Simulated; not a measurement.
System: tetragonal perovskite KNbO₃ (high-temperature phase). Method: HSE06 (plane waves, PAW).

Settings: plane-wave cutoff 460 eV, 6×6×6 k mesh, Fermi–Dirac smearing 0.01 eV, no spin polarisation, scalar-relativistic PAW data made under PBE.

Cell (relaxed at this level):

```cif
data_KNbO3
_chemical_formula_sum 'K1 Nb1 O3'
_space_group_name_H-M_alt 'P4mm'
_space_group_IT_number 99
_space_group_name_Hall 'P 4 -2'
_cell_length_a 3.95430
_cell_length_b 3.95430
_cell_length_c 4.15018
_cell_angle_alpha 90.000
_cell_angle_beta 90.000
_cell_angle_gamma 90.000
loop_
_atom_site_label
_atom_site_type_symbol
_atom_site_symmetry_multiplicity
_atom_site_Wyckoff_symbol
_atom_site_fract_x
_atom_site_fract_y
_atom_site_fract_z
_atom_site_occupancy
K1 K 1 b 0.50000 0.50000 0.50476 1
Nb1 Nb 1 a 0.00000 0.00000 0.02318 1
O1 O 2 c 0.00000 0.50000 0.97316 1
O2 O 1 a 0.00000 0.00000 0.46054 1
```

### Question
Give the computed band gap and smallest direct gap on the k points sampled.

### Answer

* **band gap**: 2.96 eV (on the SCF k mesh)
* **smallest direct gap on the k points sampled**: 3.91 eV

Note: the relaxation could not lower the start's symmetry, so the cell can be a saddle point above a distorted one.

Spin–orbit coupling is not included.

Computed values are for the static lattice.

It cost around 30 core-minutes (rough) of CPU time.
